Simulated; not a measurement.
Results of r²SCAN-D4 (plane waves, PAW) for CsCl-type TlCl.

Numerical settings: plane-wave cutoff 500 eV, 8×8×8 k mesh, gaussian smearing 0.02 eV, scalar-relativistic PAW data made under PBE.

Cell (relaxed at this level):

TlCl has the cubic space group Pm-3m (No. 221), the CsCl type structure, Pearson symbol cP2. Lattice parameters: a = b = c = 3.931 Å, α = β = γ = 90.00°. Tl on 1a is coordinated by no neighbour by this rule. Cl on 1b is surrounded by no neighbour by this rule. (Neighbours: up to the widest gap in distance over summed covalent radii, below 1.35, at either atom; cation-cation and far metal-metal contacts left out.)

### Question
What does this level give for the band gap?

### Answer

band gap: 2.67 eV (on the SCF k mesh)

Note: a distance lies near a switch of the dispersion term, which can move the cell.

Spin–orbit coupling is not included; with these elements it can move the gap by several tenths of an eV or more.

The computed numbers hold no vibrational or temperature effects.
